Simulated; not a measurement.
`C=C(C)O` + `FCS` → `C=C(O)SCF` + CH₄  (substitution at a C–C bond)

Isolated molecules relaxed with PBE0-D4/def2-TZVP; ΔE leaves out vibrations. CCSD(T)/CBS adds triple-zeta CCSD(T) − MP2 to the extrapolated MP2 energy (def2 sets, frozen cores). This one scheme is used for every species. DFT in def2-TZVPP. B3LYP here is the variant with VWN-RPA as its local correlation; programs differ in this. One conformer a species, not always the lowest.

(1) Is it downhill or uphill in electronic energy at CCSD(T)/CBS, and by how much? (Estimate.)

(2) What do these levels give: PBE-D4, r2SCAN-D4, ωB97X-V, ωB97M-V, PBE, B3LYP, HF/def2-TZVPP, CCSD/def2-TZVPP, CCSD(T)/def2-TZVPP, HF/def2-QZVPP, MP2/def2-QZVPP, HF/CBS(def2)? (An estimate is asked.)

Largest T1 diagnostic among the species: 0.013.

## Answers

(1) The calculation gave: Nearly level: ΔE = 0.0 kJ/mol.

(2) The program gave: PBE-D4 -8.8, r2SCAN-D4 -6.6, ωB97X-V 1.2, ωB97M-V -0.1, PBE -4.5, B3LYP 3.2, HF/def2-TZVPP 21.5, CCSD/def2-TZVPP 7.3, CCSD(T)/def2-TZVPP 1.6, HF/def2-QZVPP 22.0, MP2/def2-QZVPP -4.1, HF/CBS(def2) 22.1 kJ/mol.

From PBE to PBE0 (25 % exact exchange), in def2-TZVPP and without D4, ΔE moves by +6.6 kJ/mol. In def2-TZVPP, CCSD(T) changes the Hartree–Fock value by −19.9 kJ/mol (the triples alone add −5.7 kJ/mol) and MP2 changes it by −24.8 kJ/mol. The D4 term adds −6.9 kJ/mol with B3LYP and −3.8 kJ/mol with PBE0; it sums over pairs of atoms, weighted by their polarisabilities, and B3LYP, whose exchange is more repulsive, gets the larger term.

Wall-clock times of runs on species here (5 to 11 atoms): PBE0-D4/def2-TZVPP single point (4 runs), 0.25 to 2.3 s each; wB97X-V/def2-TZVPP single point (4 runs), 0.75 to 5.5 s each; MP2/def2-QZVPP single point (3 runs), 7 to 19 s each; PBE0-D4/def2-TZVP vibrational analysis (3 runs), 1.7 to 61 s each. They ran on 2 to 4 threads of Arm Neoverse V1 or Intel Xeon Platinum 8488C (where recorded). Some hosts were shared with other jobs. The program was a development build.
